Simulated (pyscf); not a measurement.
PySCF, gas phase, ωB97X-D3(BJ)/def2-SVP geometries.

### Question
PBE/def2-TZVP puts the barrier of H₃C–SiH₂–Cl + CH₃• → •H₂C–SiH₂–Cl + CH₄ (hydrogen abstraction; doublet surface; C–H broken, C–H formed) at 7.9 kcal/mol and the reaction energy at -4.4 kcal/mol, from the separated reactants. What do r²SCAN/def2-TZVP, B3LYP-D3(BJ)/def2-TZVP, ωB97M-D3(BJ)/def2-TZVP give on the same structures?

### Answer
r²SCAN: ΔE‡ = 11.0 kcal/mol, ΔE = -3.6 kcal/mol; B3LYP-D3(BJ): ΔE‡ = 10.8 kcal/mol, ΔE = -4.2 kcal/mol; ωB97M-D3(BJ): ΔE‡ = 13.9 kcal/mol, ΔE = -3.7 kcal/mol. PBE's barrier lies under all of them, by 2.9 to 6.0 kcal/mol. Its reaction energy lies within 0.8 kcal/mol of all of them. Low barriers are usual for a GGA, whose delocalisation error favours stretched bonds. The same reactants have a lower exit, to H₃C–SiH•–Cl + CH₄ (barrier +8.0 kcal/mol at ωB97M-D3(BJ)/def2-TZVP, against +13.9 kcal/mol here). •H₂C–SiH₂–Cl lies 11.1 kcal/mol over its isomer H₃C–SiH•–Cl (electronic energy, ωB97M-D3(BJ)/def2-TZVP). One saddle was located; it need not be the lowest between these sides. The angle at the transferred H is 178°.
